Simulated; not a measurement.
Spin states of fluoromethane, started from a rough parent molecule geometry. Each multiplicity (1, 3) was relaxed separately from this start (or a copy with other small noise):

```xyz
5

C     -0.0725     0.0173    -0.0160
F      1.2441    -0.1823    -0.1176
H     -0.3708    -0.1507     1.0687
H     -0.2618     1.0374    -0.3032
H     -0.5390    -0.7217    -0.6319
```

Charge 0. Energies are electronic, without zero-point terms. Runs at multiplicity 5 are not shown (unconverged, doubtful or too high), so this orders the listed states alone. The multiplicity alone is fixed; the spatial state is the one that the search reached.

Results with B3LYP (VWN5)/def2-TZVP (unrestricted):

| state | ΔE (kcal/mol) | <S²> | point group | bonding | Hessian |
|---|---|---|---|---|---|
| singlet | 0.0 | 0.00 | C3v | same bonds | minimum |
| triplet | 105.8 | 2.00 | C1 | separated CH2F + H (closest contact F···H 3.4 Å), [CH2]F.[H] | very flat minimum (lowest mode 5 cm⁻¹; its symmetry is not resolved) |

- singlet: Bond lengths (Å): C1–F2 1.390, C1–H3 1.091, C1–H4 1.091, C1–H5 1.091; angles (°): F2–C1–H3 108.8, F2–C1–H4 108.8, F2–C1–H5 108.8, H3–C1–H4 110.1, H3–C1–H5 110.1, H4–C1–H5 110.1.
- triplet: Bonds (Å): C1–F2 1.341, C1–H3 1.081, C1–H5 1.081; angles (°): F2–C1–H3 114.9, F2–C1–H5 114.9, H3–C1–H5 124.9; closest contact between the pieces: F2···H4 3.42.

triplet: Which piece holds the spin is not read from the run.
triplet: Distances between the pieces and their soft modes are only loosely converged.
